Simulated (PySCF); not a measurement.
Job file and geometry (Å, from PBE0-D3(BJ)/def2-SVP) of a spin–spin coupling run on `InChI=1S/C4H8O/c1-3-4(2)5/h3,5H,1-2H3/p-1/b4-3-`, PySCF 2.14.0, density-fitted response routines, B3LYP/pcJ-1 indirect spin-spin coupling, non-relativistic, gas phase; density fitting, a coarse starting grid and PySCF grid level 2 are the driver's defaults:

```
{"job": {"kind": "j", "xc": "B3LYP", "basis": "pcJ-1"}, "charge": -1, "multiplicity": 1}
C      1.703501     0.068917     0.571229
C      0.291238    -0.409104     0.493676
C     -0.745138     0.492717     0.285884
C     -2.164548    -0.092595     0.222971
O     -0.661874     1.744700     0.141265
H      1.674962     1.164297     0.435864
H      2.213280    -0.133352     1.541138
H      2.381526    -0.345536    -0.209758
H      0.071557    -1.478027     0.603325
H     -2.789458     0.384541     1.000024
H     -2.209924    -1.188014     0.349291
H     -2.626331     0.176755    -0.744581
```

Question: What does the program print?

Answer: 
```
coarse grid: 9776 points
cycle   1  E = -231.6158160019  dE =  4.349e-01  |g| = 9.823e-01  |ddm| = 2.749e+00
cycle   2  E = -230.0305585767  dE =  1.585e+00  |g| = 2.602e+00  |ddm| = 9.589e+00
cycle   3  E = -231.7758552711  dE = -1.745e+00  |g| = 4.619e-01  |ddm| = 9.295e+00
cycle   4  E = -231.8193511350  dE = -4.350e-02  |g| = 2.219e-01  |ddm| = 6.763e-01
cycle   5  E = -231.8304513036  dE = -1.110e-02  |g| = 5.984e-02  |ddm| = 2.445e-01
cycle   6  E = -231.8312234873  dE = -7.722e-04  |g| = 2.173e-02  |ddm| = 6.553e-02
cycle   7  E = -231.8313432999  dE = -1.198e-04  |g| = 3.433e-03  |ddm| = 2.466e-02
cycle   8  E = -231.8313452152  dE = -1.915e-06  |g| = 1.477e-03  |ddm| = 4.034e-03
final grid: 93648 points
cycle   9  E = -231.8813284400  dE = -1.053e-04  |g| = 5.734e-03  |ddm| = 1.937e-02
cycle  10  E = -231.8813152954  dE =  1.314e-05  |g| = 9.275e-03  |ddm| = 1.202e-02
cycle  11  E = -231.8813341103  dE = -1.881e-05  |g| = 2.193e-03  |ddm| = 1.039e-02
cycle  12  E = -231.8813350179  dE = -9.075e-07  |g| = 5.843e-04  |ddm| = 2.736e-03
cycle  13  E = -231.8813350861  dE = -6.825e-08  |g| = 8.853e-05  |ddm| = 4.775e-04
cycle  14  E = -231.8813350879  dE = -1.845e-09  |g| = 2.133e-05  |ddm| = 8.932e-05
cycle  15  E = -231.8813350881  dE = -1.005e-10  |g| = 3.843e-06  |ddm| = 2.492e-05
converged SCF energy = -231.8813350881

Indirect spin-spin couplings (Hz)
  i      j    bonds     total        FC       PSO       DSO        SD
  0 C    1 C    1     53.811    54.886    -1.259     0.185         -
  0 C    2 C    2      1.934     2.056    -0.121    -0.000         -
  0 C    3 C    3      3.752     3.747     0.078    -0.073         -
  0 C    4 O    3     -0.924    -1.254     0.322     0.007         -
  0 C    5 H    1    129.827   128.176     0.989     0.662         -
  0 C    6 H    1    123.346   121.154     1.580     0.612         -
  0 C    7 H    1    123.380   121.189     1.579     0.612         -
  0 C    8 H    2      7.792     7.936     0.196    -0.340         -
  0 C    9 H    4     -0.217    -0.186     0.255    -0.286         -
  0 C   10 H    4      1.115     1.137     0.211    -0.232         -
  0 C   11 H    4     -0.205    -0.174     0.256    -0.287         -
  1 C    2 C    1     86.637    93.392    -7.035     0.279         -
  1 C    3 C    2     26.788    26.998    -0.203    -0.008         -
  1 C    4 O    2      0.512    -2.918     3.385     0.045         -
  1 C    5 H    2     -6.133    -6.181     0.128    -0.080         -
  1 C    6 H    2     -4.380    -4.426     0.261    -0.215         -
  1 C    7 H    2     -4.363    -4.409     0.261    -0.215         -
  1 C    8 H    1    157.493   154.304     2.262     0.927         -
  1 C    9 H    3      3.152     3.227     0.247    -0.322         -
  1 C   10 H    3      1.777     1.715    -0.060     0.122         -
  1 C   11 H    3      3.152     3.227     0.249    -0.323         -
  2 C    3 C    1     40.539    41.249    -0.955     0.245         -
  2 C    4 O    1     30.915    20.017    10.999    -0.101         -
  2 C    5 H    3      5.870     6.285    -0.603     0.188         -
  2 C    6 H    3      4.251     4.351     0.171    -0.271         -
  2 C    7 H    3      4.263     4.364     0.171    -0.272         -
  2 C    8 H    2      5.946     7.274    -1.144    -0.185         -
  2 C    9 H    2     -5.623    -5.676     0.037     0.016         -
  2 C   10 H    2     -1.047    -0.868    -0.128    -0.051         -
  2 C   11 H    2     -5.626    -5.678     0.037     0.015         -
  3 C    4 O    2     -5.700    -6.810     1.082     0.028         -
  3 C    5 H    4     -0.557    -0.531     0.257    -0.283         -
  3 C    6 H    4     -1.088    -1.070     0.246    -0.264         -
  3 C    7 H    4     -1.085    -1.067     0.247    -0.264         -
  3 C    8 H    3      3.050     3.063    -0.086     0.073         -
  3 C    9 H    1    126.674   124.660     1.371     0.642         -
  3 C   10 H    1    125.069   123.078     1.351     0.640         -
  3 C   11 H    1    126.700   124.688     1.369     0.642         -
  4 O    5 H    4      0.284     0.149     0.328    -0.193         -
  4 O    6 H    4     -0.741    -0.939     0.057     0.141         -
  4 O    7 H    4     -0.739    -0.938     0.058     0.141         -
  4 O    8 H    3      0.557    -1.098     1.315     0.340         -
  4 O    9 H    3     -0.117    -0.231     0.050     0.064         -
  4 O   10 H    3     -3.163    -3.705     0.224     0.317         -
  4 O   11 H    3     -0.129    -0.242     0.050     0.063         -
  5 H    6 H    2    -13.661   -13.767     2.392    -2.286         -
  5 H    7 H    2    -13.647   -13.753     2.393    -2.287         -
  5 H    8 H    3     12.390    12.469     2.713    -2.792         -
  5 H   10 H    5     -0.190    -0.096     1.094    -1.187         -
  6 H    7 H    2    -13.201   -13.380     2.450    -2.272         -
  6 H    8 H    3      2.635     2.709     0.870    -0.944         -
  6 H    9 H    5      2.911     2.993     0.752    -0.834         -
  6 H   11 H    5      1.844     1.932     1.149    -1.236         -
  7 H    8 H    3      2.613     2.687     0.873    -0.948         -
  7 H    9 H    5      1.855     1.942     1.148    -1.236         -
  7 H   11 H    5      2.901     2.983     0.756    -0.838         -
  8 H    9 H    4     -0.921    -0.809     0.945    -1.056         -
  8 H   10 H    4      0.397     0.319    -1.811     1.889         -
  8 H   11 H    4     -0.904    -0.793     0.951    -1.063         -
  9 H   10 H    2    -10.400   -10.575     2.665    -2.491         -
  9 H   11 H    2    -16.277   -16.508     2.442    -2.211         -
 10 H   11 H    2    -10.380   -10.554     2.665    -2.491         -
```

Size and cost of the density-fitted run: 205 basis functions, 16 s wall time on 1 thread of an x86-64 server CPU, shared host.
